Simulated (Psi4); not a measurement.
# doublet [C2H2Cl2]− at 4 levels

We compute a comparison of 4 runs (UHF/3-21G, UB3LYP/6-31G*, UHSE06/def2-SVPD, UTPSSh/def2-SVPD) of doublet [C2H2Cl2]−. 

The results are computed with Psi4 1.11.

### 1 The molecule

The species is [C2H2Cl2]− (6 atoms), meant as a doublet with charge -1. As SMILES of the parent species, `Cl/C=C/Cl`. The shape is that of a PBE0-D4/def2-TZVP optimisation. That shape belongs to the parent species and isn't relaxed for this state.

Bond lengths: Cl1–C2 1.714 Å, C2–C3 1.322 Å, C3–Cl4 1.714 Å, C2–H5 1.082 Å, C3–H6 1.082 Å. Angles: Cl1–C2–C3 121.7°, C2–C3–Cl4 121.7°, Cl1–C2–H5 114.9°, C3–C2–H5 123.4°, C2–C3–H6 123.4°, Cl4–C3–H6 114.9°.

### 2 Energy and forces at UHF/3-21G (run 1)

The input, c2h2cl2.inp:

```
memory 1600 mb

molecule {
  -1 2
  Cl
  C 1 1.713864
  C 2 1.322191 1 121.69134
  Cl 3 1.713839 2 121.69294 1 -179.99961
  H 2 1.081631 3 123.37467 4 0.0001
  H 3 1.081631 2 123.37188 5 -179.9993
  units angstrom
  symmetry c1
  no_reorient
  no_com
}

set basis 3-21G
set reference uhf
set puream true
set e_convergence 1e-09
set d_convergence 1e-08
set scf_type pk
set maxiter 100

e_tot, wfn = gradient('scf', return_wfn=True)
```

The run is started by

```sh
$ psi4 -n 1 c2h2cl2.inp c2h2cl2.out
```

c2h2cl2.out:

```text
[...]
  Running in c1 symmetry.
[...]
  Nuclear repulsion =  176.655002754408741
[...]
  Multiplicity = 2
[...]
  Nalpha       = 25
  Nbeta        = 24
[...]
    Number of basis functions: 48
[...]
   @UHF iter   1:  -990.87582037462687   -8.71644e-02   5.66695e-03 DIIS/ADIIS
[...]
   @UHF iter  12:  -990.92575681701294   -2.04636e-12   4.02065e-09 DIIS
[...]
   @S^2 Observed:                7.627041318E-01
[...]
  @UHF Final Energy:  -990.92575681701294
   => Energetics <=
    Nuclear Repulsion Energy =            176.6550027544087413
    One-Electron Energy =               -1730.6373297624206771
    Two-Electron Energy =                 563.0565701909989684
    Total Energy =                       -990.9257568170129389
  UHF NO Occupations:
  HONO-2 :   23  A 1.9978856
  HONO-1 :   24  A 1.9978154
[...]
 Multipole Moments:
 ------------------------------------------------------------------------------------
     Multipole            Electronic (a.u.)      Nuclear  (a.u.)        Total (a.u.)
 ------------------------------------------------------------------------------------
 L = 1.  Multiply by 2.5417464519 to convert [e a0] to [Debye]
 Dipole X            :         -0.0000192            0.0000196            0.0000004
 Dipole Y            :         -0.0000750            0.0000654           -0.0000096
 Dipole Z            :          0.0000634           -0.0000215            0.0000420
 Magnitude           :                                                    0.0000430
[...]
  -Total Gradient:
     Atom            X                  Y                   Z
    ------   -----------------  -----------------  -----------------
       1        0.000000476301     0.003355519526     0.071952095056
       2       -0.000000684496    -0.112992557243    -0.036328534289
       3       -0.000000320778     0.112989313706     0.036343551086
       4        0.000000672114    -0.003354496845    -0.071964402496
       5       -0.000000013043     0.008292978773     0.008544002133
       6       -0.000000130099    -0.008290757915    -0.008546711514
[...]
```

Run time: 1.4 s. Hardware: 1 thread of Intel Xeon 6975P-C (Granite Rapids), shared host; peak memory 0.19 GiB.

### 3 Energy and forces at UB3LYP/6-31G(d) (spherical functions) (run 2)

The input, input.json:

```json
{
 "schema_name": "qcschema_input",
 "schema_version": 1,
 "molecule": {
  "schema_name": "qcschema_molecule",
  "schema_version": 2,
  "symbols": ["Cl", "C", "C", "Cl", "H", "H"],
  "geometry": [3.26213972, -0.50595527, 2.324571, 1.15940367, -0.4443691, -0.1379689, -1.15942257, 0.4443502, 0.13793111, -3.26219641, 0.50595527, -2.32451431, 1.87855784, -1.18102214, -1.90376679, -1.87848225, 1.18100324, 1.90376679],
  "molecular_charge": -1,
  "molecular_multiplicity": 2,
  "fix_symmetry": "c1"
 },
 "driver": "gradient",
 "model": {
  "method": "b3lyp",
  "basis": "6-31G*"
 },
 "keywords": {
  "reference": "uks",
  "puream": true,
  "e_convergence": 1e-09,
  "d_convergence": 1e-08,
  "scf_type": "pk",
  "dft_radial_points": 99,
  "dft_spherical_points": 590,
  "maxiter": 100
 }
}
```

The run is started by

```sh
$ psi4 --qcschema input.json -n 1 --memory 1600MB
```

stdout:

```text
[...]
  Running in c1 symmetry.
[...]
  Nuclear repulsion =  176.654995028988395
[...]
  Multiplicity = 2
[...]
  Nalpha       = 25
  Nbeta        = 24
[...]
    Number of basis functions: 68
[...]
   @UKS iter   1:  -997.36111864690486    2.67177e-01   1.12808e-02 ADIIS/DIIS
[...]
   @UKS iter  12:  -997.69469499437650   -1.29603e-11   4.91941e-09 DIIS
[...]
   @S^2 Observed:                7.531322767E-01
[...]
  @UKS Final Energy:  -997.69469499437650
   => Energetics <=
    Nuclear Repulsion Energy =            176.6549950289883952
    One-Electron Energy =               -1736.7503485449306027
    Two-Electron Energy =                 617.5835865056270677
    DFT Exchange-Correlation Energy =     -55.1829279840613722
    Empirical Dispersion Energy =           0.0000000000000000
    VV10 Nonlocal Energy =                  0.0000000000000000
    Total Energy =                       -997.6946949943765048
[...]
 Multipole Moments:
 ------------------------------------------------------------------------------------
     Multipole            Electronic (a.u.)      Nuclear  (a.u.)        Total (a.u.)
 ------------------------------------------------------------------------------------
 L = 1.  Multiply by 2.5417464519 to convert [e a0] to [Debye]
 Dipole X            :         -0.0000927            0.0000655           -0.0000272
 Dipole Y            :          0.0000128           -0.0000093            0.0000035
 Dipole Z            :          0.0000134           -0.0000278           -0.0000144
 Magnitude           :                                                    0.0000310
[...]
  -Total Gradient:
     Atom            X                  Y                   Z
    ------   -----------------  -----------------  -----------------
       1       -0.019768562013    -0.000017521114    -0.025329731796
       2       -0.086182817449     0.044207083764     0.050993055087
       3        0.086173114675    -0.044207401411    -0.051000600496
       4        0.019776000429     0.000019291311     0.025337084181
       5       -0.004047637962     0.001002714813    -0.001517296770
       6        0.004049901900    -0.001004167889     0.001517490765
[...]
```

The result, in JSON:

```text
{
 "driver": "gradient",
 "model": {
  "method": "b3lyp",
  "basis": "6-31G*"
 },
 "success": true,
 "return_result": [-0.019768562012666954, -1.7521114172532916e-05, -0.025329731796101193, -0.0861828174486563, 0.04420708376409551, 0.05099305508715233, 0.08617311467465673, -0.044207401410608346, -0.05100060049598961, 0.019776000428841187, 1.92913112862245e-05, 0.025337084180662453, -0.0040476379618735875, 0.0010027148127232377, -0.0015172967698983408, 0.004049901900228033, -0.0010041678885449323, 0.0015174907645794655],
 "properties": {
  "calcinfo_nbasis": 68,
  "calcinfo_nmo": 68,
  "calcinfo_nalpha": 25,
  "calcinfo_nbeta": 24,
  "calcinfo_natom": 6,
  "nuclear_repulsion_energy": 176.6549950289884,
  "return_energy": -997.6946949943765,
  "return_gradient": [-0.019768562012666954, -1.7521114172532916e-05, -0.025329731796101193, -0.0861828174486563, 0.04420708376409551, 0.05099305508715233, 0.08617311467465673, -0.044207401410608346, -0.05100060049598961, 0.019776000428841187, 1.92913112862245e-05, 0.025337084180662453, -0.0040476379618735875, 0.0010027148127232377, -0.0015172967698983408, 0.004049901900228033, -0.0010041678885449323, 0.0015174907645794655],
  "scf_one_electron_energy": -1736.7503485449306,
  "scf_two_electron_energy": 617.5835865056271,
  "scf_xc_energy": -55.18292798406137,
  "scf_dipole_moment": [-2.7200640777103047e-05, 3.518034743021925e-06, -1.4398213290967021e-05],
  "scf_total_energy": -997.6946949943765,
  "scf_total_gradient": [-0.019768562012666954, -1.7521114172532916e-05, -0.025329731796101193, -0.0861828174486563, 0.04420708376409551, 0.05099305508715233, 0.08617311467465673, -0.044207401410608346, -0.05100060049598961, 0.019776000428841187, 1.92913112862245e-05, 0.025337084180662453, -0.0040476379618735875, 0.0010027148127232377, -0.0015172967698983408, 0.004049901900228033, -0.0010041678885449323, 0.0015174907645794655],
  "scf_iterations": 12
 }
}
```

Wall time 13 s (1 thread of Intel Xeon 6975P-C (Granite Rapids), shared host); peak memory 0.8 GiB.

Run 3 isn't shown in full; the table further down has it.

### 4 Energy and gradient at UTPSSh/def2-SVPD (run 4)

The input, c2h2cl2.xyz:

```xyz
6
C2H2Cl2
Cl     1.726250    -0.267740     1.230110
C      0.613530    -0.235150    -0.073010
C     -0.613540     0.235140     0.072990
Cl    -1.726280     0.267740    -1.230080
H      0.994090    -0.624970    -1.007430
H     -0.994050     0.624960     1.007430
```

The input, run.py:

```python
import numpy as np
from ase.calculators.psi4 import Psi4
from ase.io import read

a = read('c2h2cl2.xyz')
calc = Psi4(atoms=a, method='tpssh', basis='def2-SVPD', memory='1600MB', num_threads=1, charge=-1, multiplicity=2, label='calc', reference='uks')
calc.psi4.set_options({'puream': True, 'e_convergence': 1e-09, 'd_convergence': 1e-08, 'scf_type': 'pk', 'dft_radial_points': 99, 'dft_spherical_points': 590, 'maxiter': 100})
a.calc = calc

forces = a.get_forces()
print(f'energy: {a.get_potential_energy():.6f} eV')
print('forces / eV A^-1')
print(np.round(forces, 5))
```

The run is started by

```sh
$ python run.py
```

calc.dat:

```text
[...]
  Running in c1 symmetry.
[...]
  Nuclear repulsion =  176.654994773692749
[...]
  Multiplicity = 2
[...]
  Nalpha       = 25
  Nbeta        = 24
[...]
    Number of basis functions: 110
[...]
   @UKS iter   1:  -997.00631603351962    3.97815e-01   7.93109e-03 DIIS/ADIIS
[...]
   @UKS iter  13:  -997.44444194527932   -3.97904e-12   8.16496e-09 DIIS
[...]
   @S^2 Observed:                7.540601593E-01
[...]
  @UKS Final Energy:  -997.44444194527932
   => Energetics <=
    Nuclear Repulsion Energy =            176.6549947736927493
    One-Electron Energy =               -1734.8376012764038023
    Two-Electron Energy =                 622.4472619005201750
    DFT Exchange-Correlation Energy =     -61.7090973430884659
    Empirical Dispersion Energy =           0.0000000000000000
    VV10 Nonlocal Energy =                  0.0000000000000000
    Total Energy =                       -997.4444419452793227
[...]
 Multipole Moments:
 ------------------------------------------------------------------------------------
     Multipole            Electronic (a.u.)      Nuclear  (a.u.)        Total (a.u.)
 ------------------------------------------------------------------------------------
 L = 1.  Multiply by 2.5417464519 to convert [e a0] to [Debye]
 Dipole X            :         -0.0000708            0.0000655           -0.0000053
 Dipole Y            :          0.0000596           -0.0000093            0.0000503
 Dipole Z            :          0.0000177           -0.0000278           -0.0000102
 Magnitude           :                                                    0.0000516
[...]
  -Total Gradient:
     Atom            X                  Y                   Z
    ------   -----------------  -----------------  -----------------
       1       -0.015382506171    -0.000365140884    -0.020998719672
       2       -0.081794129140     0.040215920158     0.042061135724
       3        0.081784180318    -0.040219149656    -0.042067370465
       4        0.015390691328     0.000370023185     0.021004809363
       5       -0.005459388660     0.002740066428     0.003011173543
       6        0.005461152646    -0.002741718938    -0.003011026868
[...]
```

The script printed:

```text
energy: -27141.845748 eV
forces / eV A^-1
[[ 0.791    0.01878  1.0798 ]
 [ 4.20602 -2.06799 -2.16287]
 [-4.20551  2.06815  2.16319]
 [-0.79142 -0.01903 -1.08011]
 [ 0.28073 -0.1409  -0.15484]
 [-0.28082  0.14098  0.15483]]
```

It took 55 s on 1 thread of Intel Xeon 6975P-C (Granite Rapids), shared host; peak memory 0.54 GiB.

### 5 Overview of the runs

| run | level | integration grid | task | energy (Eh) | HOMO energy (eV) | LUMO energy (eV) | ⟨S²⟩ | wall time |
| --- | --- | --- | --- | --- | --- | --- | --- | --- |
| 1 | UHF/3-21G | – | gradient | -990.925757 | 1.07 | 11.38 | 0.763 | 1.4 s |
| 2 | UB3LYP/6-31G* (spherical functions) | 99 radial × 590 angular | gradient | -997.694695 | 4.51 | 6.67 | 0.753 | 13 s |
| 3 | UHSE06/def2-SVPD | 99 radial × 590 angular | energy | -997.057483 | 3.56 | 4.32 | 0.754 | 35 s |
| 4 | UTPSSh/def2-SVPD | 99 radial × 590 angular | gradient | -997.444442 | 3.77 | 4.39 | 0.754 | 55 s |

### 6 Outcome

| quantity | value |
| --- | --- |
| run 4: total energy | -997.44444 Eh |
| run 4: HOMO energy (highest over α and β) | 3.77 eV |
| run 4: LUMO energy (lowest over α and β) | 4.39 eV |
| run 4: ⟨S²⟩ | 0.754 |
| run 4: largest force on an atom | 5.162 eV/Å |

Totals of different functionals can't be ranked against each other. In runs 1, 2, 3, 4 the HOMO lies above zero, so the outermost electron may be held by the basis alone. All runs together took 1.7 min, the longest 55 s.
